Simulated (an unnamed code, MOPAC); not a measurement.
Bonds to the group Y in Y-Te(OH). Isolated molecules, 0 K electronic values unless said otherwise. Each species was relaxed from one start; no search for lower structures was made at this level. In the def2 sets, heavy atoms carry core potentials. Strings in code marks are SMILES.

Quantity: electronic energy of homolysis of the metal–ligand bond (relaxed doublet parts, no counterpoise, zero-point or spin–orbit term), in kJ/mol. HF references are unrestricted for open shells and restricted for singlets. The restricted reference of `C=C[Te]O` is unstable towards unrestricted orbitals. Semi-empirical values (MOPAC) are differences of heats of formation.

Level 1: frozen-core CCSD(T)/def2-TZVPP // B3LYP-D3(BJ)/def2-SVP (unnamed code)
Level 2: PBE-D3(BJ)/def2-TZVP // B3LYP-D3(BJ)/def2-SVP (unnamed code)
Level 3: frozen-core MP2/def2-TZVPP // B3LYP-D3(BJ)/def2-SVP (unnamed code)
Level 4: AM1 // B3LYP-D3(BJ)/def2-SVP (MOPAC)

```tsv
species	level 2	level 3	level 4
isopropyl: `CC(C)[Te]O` (C–C–Te–O torsion -42°, C–Te–O–H torsion 94°)	230.2	261.2	169.5
cyclopentyl: `C1C(CCC1)[Te]O` (H–O–Te–C torsion -89°, O–Te–C–C torsion 46°)	221.7	256.7	164.5
2,2,2-trifluoroethyl: `O[Te]CC(F)(F)F` (H–O–Te–C torsion -81°, O–Te–C–C torsion 80°)	252.3	271.3	214.7
tert-butyl: `CC(C)(C)[Te]O` (C–C–Te–O torsion 58°, C–Te–O–H torsion 94°)	219.6	263.7	160.9
ethyl: `C([Te]O)C` (C–C–Te–O torsion 48°, C–Te–O–H torsion 90°)	242.9	262.9	183.6
vinyl: `C=C[Te]O` (C–C–Te–O torsion -3°, C–Te–O–H torsion -87°)	290.3	332.3	265.1
n-butyl: `CCCC[Te]O`	244.7	267.2	184.5
methyl: `C[Te]O` (C–Te–O–H torsion 91°)	255.4	263.2	203.2
```

Question: What does level 1 give for each?

Answer: 
- isopropyl: `CC(C)[Te]O` (C–C–Te–O torsion -42°, C–Te–O–H torsion 94°): 237.5
- cyclopentyl: `C1C(CCC1)[Te]O` (H–O–Te–C torsion -89°, O–Te–C–C torsion 46°): 231.3
- 2,2,2-trifluoroethyl: `O[Te]CC(F)(F)F` (H–O–Te–C torsion -81°, O–Te–C–C torsion 80°): 252.6
- tert-butyl: `CC(C)(C)[Te]O` (C–C–Te–O torsion 58°, C–Te–O–H torsion 94°): 235.5
- ethyl: `C([Te]O)C` (C–C–Te–O torsion 48°, C–Te–O–H torsion 90°): 243.1
- vinyl: `C=C[Te]O` (C–C–Te–O torsion -3°, C–Te–O–H torsion -87°): 287.2
- n-butyl: `CCCC[Te]O`: 246.4
- methyl: `C[Te]O` (C–Te–O–H torsion 91°): 247.4
